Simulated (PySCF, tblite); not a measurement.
# difluorochloromethane (CHClF₂): isotopologues and vibrational averages

Aim: rotational constants, zero-point energies and shieldings of isotopologues of difluorochloromethane (CHClF₂) (`FC(F)Cl`).

Computed with tblite 0.8.0 (tight binding) and PySCF 2.14.0 (DFT, with response routines of our own); each step states its level. Atoms count from 0 throughout.

## (1) The starting structure

5 atoms, charge 0, multiplicity 1; geometry from: force field or distance geometry start.

Bonds of the start (Å): C1–Cl3 1.79, C1–F2 1.34, C1–H4 1.16, F0–C1 1.33.

## (2) GFN2-xTB relaxation, lowest of a short conformer search

What the job is given:

```
{"job": {"xc": "GFN2-xTB", "basis": "xTB", "kind": "relax"}, "charge": 0, "multiplicity": 1}
F     -0.410400     1.234200    -0.416000
C     -0.123100     0.021500     0.039600
F     -0.767400    -0.948500    -0.630100
Cl     1.632600    -0.181200    -0.244300
H     -0.297100    -0.114500     1.182100
```

Started as:

```sh
$ OMP_NUM_THREADS=1 python ens_run.py task.json out
```

This one command runs the whole study; its stages follow in the order run.

Output:

```text
step      E/eV     max force
  0    -453.02655    1.661
  1    -453.09620    0.859
  2    -453.13812    0.747
  3    -453.14913    0.362
  4    -453.15475    0.167
  5    -453.15578    0.100
  6    -453.15651    0.056
  7    -453.15671    0.060
  8    -453.15690    0.055
  9    -453.15700    0.036
 10    -453.15704    0.015
 11    -453.15704    0.004
 12    -453.15704    0.002
```

Relaxing gained 0.130 eV and moved the atoms by 0.05 Å on average (rms).

## (3) Tight optimisation and Hessian

What the job is given:

```
{"job": {"xc": "PBE0", "basis": "pcSseg-1", "grid": 2, "temperatures": [200, 298.15], "kind": "geom"}, "charge": 0, "multiplicity": 1}
F     -0.467889     1.205602    -0.387962
C     -0.081046     0.007246     0.053531
F     -0.770809    -0.911853    -0.624812
Cl     1.659754    -0.209172    -0.236138
H     -0.305522    -0.080413     1.126640
```

Output:

```text
step   0  E = -18998.0189261 eV  max force = 0.22753
step   1  E = -18998.0236821 eV  max force = 0.11902
step   2  E = -18998.0241820 eV  max force = 0.01332
step   3  E = -18998.0241864 eV  max force = 0.00286
step   4  E = -18998.0241867 eV  max force = 0.00099
step   5  E = -18998.0241867 eV  max force = 0.00099
step   6  E = -18998.0241867 eV  max force = 0.00099
harmonic wavenumbers (cm-1): 369.5 415.9 604.8 817.1 1151.3 1179.8 1333.2 1386.1 3164.2
```

Wall time 79 s (1 thread of Intel Xeon Platinum 8488C, shared host); peak memory 0.44 GiB.

## (4) Displacements along the modes, parent

What the job is given:

```
{"job": {"xc": "PBE0", "basis": "pcSseg-1", "grid": 2, "temperatures": [200, 298.15], "kind": "vib", "mass_numbers": [19, 12, 19, 35, 1]}, "charge": 0, "multiplicity": 1}
F     -0.464592     1.211413    -0.386829
C     -0.088426     0.008716     0.051059
F     -0.768959    -0.918417    -0.625012
Cl     1.648440    -0.208627    -0.228115
H     -0.291975    -0.081675     1.120156
```

Output:

```text
mode    cm-1    km/mol   phi_rrr   E(+)/cm-1  E(-)/cm-1
  1    369.49     1.12       0.6      66.53      66.55
  2    415.87     0.15      30.7      76.04      73.72
  3    604.78     8.50     -62.1     106.71     111.14
  4    817.14   164.75     172.1     153.37     141.20
  5   1151.33   253.25    -228.0     199.10     215.59
  6   1179.85   249.65      -4.8     212.67     212.82
  7   1333.24    80.14      31.3     242.55     239.78
  8   1386.05    32.06       0.0     250.70     250.28
  9   3164.20    16.43   -1979.9     504.17     646.29
```

It took 63 s on 1 thread of Intel Xeon Platinum 8488C, shared host; peak memory 0.44 GiB.

## (5) Displacements along the modes, 2H at atom 4

What the job is given:

```
{"job": {"xc": "PBE0", "basis": "pcSseg-1", "grid": 2, "temperatures": [200, 298.15], "kind": "vib", "mass_numbers": [19, 12, 19, 35, 2]}, "charge": 0, "multiplicity": 1}
F     -0.464592     1.211413    -0.386829
C     -0.088426     0.008716     0.051059
F     -0.768959    -0.918417    -0.625012
Cl     1.648440    -0.208627    -0.228115
H     -0.291975    -0.081675     1.120156
```

Output:

```text
mode    cm-1    km/mol   phi_rrr   E(+)/cm-1  E(-)/cm-1
  1    367.14     1.08      -0.6      66.13      66.10
  2    413.73     0.16     -28.6      73.40      75.59
  3    600.13     8.72      60.6     110.24     105.93
  4    752.70    92.09     155.5     141.12     130.22
  5    981.24    16.51       0.3     176.72     177.04
  6   1025.37    79.88     -70.0     182.16     187.49
  7   1142.12   314.30     191.3     212.55     198.80
  8   1220.65   265.72      -1.4     220.07     220.21
  9   2335.72    21.59    1239.4     467.97     378.92
```

Run time: 63 s. Hardware: 1 thread of Intel Xeon Platinum 8488C, shared host; peak memory 0.44 GiB.

## (6) Displacements along the modes, 13C at atom 1

What the job is given:

```
{"job": {"xc": "PBE0", "basis": "pcSseg-1", "grid": 2, "temperatures": [200, 298.15], "kind": "vib", "mass_numbers": [19, 13, 19, 35, 1]}, "charge": 0, "multiplicity": 1}
F     -0.464592     1.211413    -0.386829
C     -0.088426     0.008716     0.051059
F     -0.768959    -0.918417    -0.625012
Cl     1.648440    -0.208627    -0.228115
H     -0.291975    -0.081675     1.120156
```

Output:

```text
mode    cm-1    km/mol   phi_rrr   E(+)/cm-1  E(-)/cm-1
  1    368.04     1.17       0.6      66.26      66.29
  2    415.65     0.16     -30.9      73.67      76.01
  3    600.40     9.01     -60.7     105.97     110.30
  4    794.22   159.30     166.7     149.04     137.26
  5   1125.04   241.63     224.5     210.73     194.52
  6   1153.76   246.39      -4.7     207.99     208.16
  7   1327.20    65.85     -27.6     238.82     241.32
  8   1377.93    18.94       0.1     249.27     248.82
  9   3154.13    14.97    1970.4     644.10     502.66
```

Wall time 64 s (1 thread of Intel Xeon Platinum 8488C, shared host); peak memory 0.44 GiB.

## (7) Displacements along the modes, 37Cl at atom 3, 2H at atom 4

What the job is given:

```
{"job": {"xc": "PBE0", "basis": "pcSseg-1", "grid": 2, "temperatures": [200, 298.15], "kind": "vib", "mass_numbers": [19, 12, 19, 37, 2]}, "charge": 0, "multiplicity": 1}
F     -0.464592     1.211413    -0.386829
C     -0.088426     0.008716     0.051059
F     -0.768959    -0.918417    -0.625012
Cl     1.648440    -0.208627    -0.228115
H     -0.291975    -0.081675     1.120156
```

Output:

```text
mode    cm-1    km/mol   phi_rrr   E(+)/cm-1  E(-)/cm-1
  1    365.20     1.06      -0.6      65.78      65.75
  2    408.83     0.16     -29.7      72.48      74.74
  3    599.19     8.78      61.3     110.10     105.74
  4    749.43    91.44     152.2     140.41     129.75
  5    981.23    16.51       0.3     176.72     177.04
  6   1025.30    79.58     -69.8     182.15     187.47
  7   1142.11   314.27     191.4     212.55     198.79
  8   1220.64   265.70      -1.4     220.06     220.21
  9   2335.71    21.58    1239.4     467.97     378.92
```

It took 64 s on 1 thread of Intel Xeon Platinum 8488C, shared host; peak memory 0.44 GiB.

## (8) Displacements along the modes, 37Cl at atom 3

What the job is given:

```
{"job": {"xc": "PBE0", "basis": "pcSseg-1", "grid": 2, "temperatures": [200, 298.15], "kind": "vib", "mass_numbers": [19, 12, 19, 37, 1]}, "charge": 0, "multiplicity": 1}
F     -0.464592     1.211413    -0.386829
C     -0.088426     0.008716     0.051059
F     -0.768959    -0.918417    -0.625012
Cl     1.648440    -0.208627    -0.228115
H     -0.291975    -0.081675     1.120156
```

Output:

```text
mode    cm-1    km/mol   phi_rrr   E(+)/cm-1  E(-)/cm-1
  1    367.55     1.10       0.6      66.17      66.20
  2    410.74     0.15      31.7      75.16      72.76
  3    603.89     8.53     -62.8     106.53     111.00
  4    814.27   163.45     168.7     152.72     140.80
  5   1151.32   253.37    -228.0     199.10     215.58
  6   1179.84   249.64      -4.8     212.67     212.82
  7   1333.15    80.36      31.6     242.54     239.76
  8   1386.04    32.04       0.0     250.70     250.27
  9   3164.20    16.43   -1979.9     504.17     646.29
```

Run time: 64 s. Hardware: 1 thread of Intel Xeon Platinum 8488C, shared host; peak memory 0.44 GiB.

## (9) Displacements along the modes, 13C at atom 1, 37Cl at atom 3

What the job is given:

```
{"job": {"xc": "PBE0", "basis": "pcSseg-1", "grid": 2, "temperatures": [200, 298.15], "kind": "vib", "mass_numbers": [19, 13, 19, 37, 1]}, "charge": 0, "multiplicity": 1}
F     -0.464592     1.211413    -0.386829
C     -0.088426     0.008716     0.051059
F     -0.768959    -0.918417    -0.625012
Cl     1.648440    -0.208627    -0.228115
H     -0.291975    -0.081675     1.120156
```

Output:

```text
mode    cm-1    km/mol   phi_rrr   E(+)/cm-1  E(-)/cm-1
  1    366.09     1.16       0.6      65.91      65.94
  2    410.53     0.16     -31.9      72.71      75.13
  3    599.54     9.05     -61.4     105.79     110.17
  4    791.26   157.94     163.0     148.37     136.85
  5   1125.03   241.81     224.5     210.72     194.52
  6   1153.76   246.38      -4.7     207.98     208.16
  7   1327.10    66.07     -27.9     238.79     241.31
  8   1377.92    18.93       0.1     249.26     248.82
  9   3154.13    14.97    1970.4     644.10     502.66
```

It took 64 s on 1 thread of Intel Xeon Platinum 8488C, shared host; peak memory 0.44 GiB.

## (10) Displacements along the modes, 13C at atom 1, 2H at atom 4

What the job is given:

```
{"job": {"xc": "PBE0", "basis": "pcSseg-1", "grid": 2, "temperatures": [200, 298.15], "kind": "vib", "mass_numbers": [19, 13, 19, 35, 2]}, "charge": 0, "multiplicity": 1}
F     -0.464592     1.211413    -0.386829
C     -0.088426     0.008716     0.051059
F     -0.768959    -0.918417    -0.625012
Cl     1.648440    -0.208627    -0.228115
H     -0.291975    -0.081675     1.120156
```

Output:

```text
mode    cm-1    km/mol   phi_rrr   E(+)/cm-1  E(-)/cm-1
  1    365.81     1.13       0.6      65.86      65.89
  2    413.49     0.18     -28.8      73.35      75.55
  3    595.94     9.18     -59.3     105.22     109.44
  4    739.27    96.14     155.1     138.69     127.80
  5    981.18    17.20      -0.4     177.02     176.71
  6   1013.74    75.20      66.2     185.31     180.24
  7   1115.44   284.45    -199.1     193.73     208.04
  8   1186.05   248.52      -1.4     213.81     213.97
  9   2320.09    19.10   -1230.6     376.40     464.81
```

It took 63 s on 1 thread of Intel Xeon Platinum 8488C, shared host; peak memory 0.44 GiB.

## (11) Vibrational averages by isotopologue

What the job is given:

```
{"job": {"xc": "PBE0", "basis": "pcSseg-1", "grid": 2, "temperatures": [200, 298.15], "kind": "iso"}, "charge": 0, "multiplicity": 1}
F     -0.464592     1.211413    -0.386829
C     -0.088426     0.008716     0.051059
F     -0.768959    -0.918417    -0.625012
Cl     1.648440    -0.208627    -0.228115
H     -0.291975    -0.081675     1.120156
```

Output:

```text
parent
  Be/MHz 10281.518 4826.182 3495.5
  B0/MHz 10222.346 4806.433 3477.264
  ZPE/cm-1 5211.0
  <sigma>(0 K)/ppm 243.154 55.455 243.158 616.257 23.920
2H at atom 4
  Be/MHz 9848.215 4715.809 3488.546
  B0/MHz 9790.02 4695.784 3470.073
  ZPE/cm-1 4419.4
  <sigma>(0 K)/ppm 244.081 55.744 244.084 618.413 24.060
13C at atom 1
  Be/MHz 10250.31 4810.565 3490.905
  B0/MHz 10192.221 4791.243 3473.053
  ZPE/cm-1 5158.2
  <sigma>(0 K)/ppm 243.317 55.491 243.320 616.511 23.923
37Cl at atom 3, 2H at atom 4
  Be/MHz 9847.328 4577.279 3412.26
  B0/MHz 9789.056 4558.042 3394.348
  ZPE/cm-1 4413.8
  <sigma>(0 K)/ppm 244.093 55.748 244.096 618.503 24.060
37Cl at atom 3
  Be/MHz 10280.781 4682.716 3419.7
  B0/MHz 10221.52 4663.755 3402.018
  ZPE/cm-1 5205.5
  <sigma>(0 K)/ppm 243.167 55.460 243.171 616.347 23.920
13C at atom 1, 37Cl at atom 3
  Be/MHz 10249.501 4666.85 3414.689
  B0/MHz 10191.319 4648.31 3397.384
  ZPE/cm-1 5152.7
  <sigma>(0 K)/ppm 243.329 55.496 243.332 616.599 23.923
13C at atom 1, 2H at atom 4
  Be/MHz 9822.537 4701.691 3484.034
  B0/MHz 9765.477 4682.116 3465.942
  ZPE/cm-1 4365.5
  <sigma>(0 K)/ppm 244.242 55.780 244.244 618.662 24.063
```

Rotational constants (MHz) at equilibrium and in the ground state:

| isotopologue | Be | B0 | zero-point change (cm⁻¹) |
| --- | --- | --- | --- |
| parent | 10281.5, 4826.2, 3495.5 | 10222.3, 4806.4, 3477.3 | 0.0 |
| 2H at atom 4 | 9848.2, 4715.8, 3488.5 | 9790.0, 4695.8, 3470.1 | -791.6 |
| 13C at atom 1 | 10250.3, 4810.6, 3490.9 | 10192.2, 4791.2, 3473.1 | -52.8 |
| 37Cl at atom 3, 2H at atom 4 | 9847.3, 4577.3, 3412.3 | 9789.1, 4558.0, 3394.3 | -797.2 |
| 37Cl at atom 3 | 10280.8, 4682.7, 3419.7 | 10221.5, 4663.8, 3402.0 | -5.5 |
| 13C at atom 1, 37Cl at atom 3 | 10249.5, 4666.9, 3414.7 | 10191.3, 4648.3, 3397.4 | -58.3 |
| 13C at atom 1, 2H at atom 4 | 9822.5, 4701.7, 3484.0 | 9765.5, 4682.1, 3465.9 | -845.5 |

Shieldings of the first species (ppm): at equilibrium, the vibrational parts at 0 K, and the averages:

| atom | equilibrium | anharmonic | harmonic | 0 K | 200 K | 298.15 K |
| --- | --- | --- | --- | --- | --- | --- |
| F0 | 254.01 | -3.66 | -7.19 | 243.15 | 242.91 | 242.51 |
| C1 | 58.34 | -1.84 | -1.05 | 55.46 | 55.34 | 55.21 |
| F2 | 253.98 | -3.63 | -7.19 | 243.16 | 242.92 | 242.52 |
| Cl3 | 635.96 | -7.74 | -11.96 | 616.26 | 615.22 | 613.70 |
| H4 | 24.50 | -0.21 | -0.37 | 23.92 | 23.92 | 23.91 |

Isotope effects on the shieldings at 0 K (ppb; positive means more shielded):

| atom | 2H at atom 4 | 13C at atom 1 | 37Cl at atom 3, 2H at atom 4 | 37Cl at atom 3 | 13C at atom 1, 37Cl at atom 3 | 13C at atom 1, 2H at atom 4 |
| --- | --- | --- | --- | --- | --- | --- |
| F0 | 926 | 163 | 939 | 12 | 175 | 1087 |
| C1 | 288 | 36 | 293 | 5 | 40 | 324 |
| F2 | 926 | 162 | 938 | 13 | 174 | 1086 |
| Cl3 | 2156 | 254 | 2246 | 90 | 342 | 2404 |
| H4 | 140 | 3 | 140 | 0 | 3 | 143 |

## (12) Summary of results

| quantity | value |
| --- | --- |
| point group | Cs |
| B0 of the first species | 10222.3, 4806.4, 3477.3 MHz |
| zero-point energy | 5211 cm⁻¹ |
| zero-point change of σ(Cl3) | -19.71 ppm |

Zero-point motion changes the shielding of Cl3 most, by -19.71 ppm. 
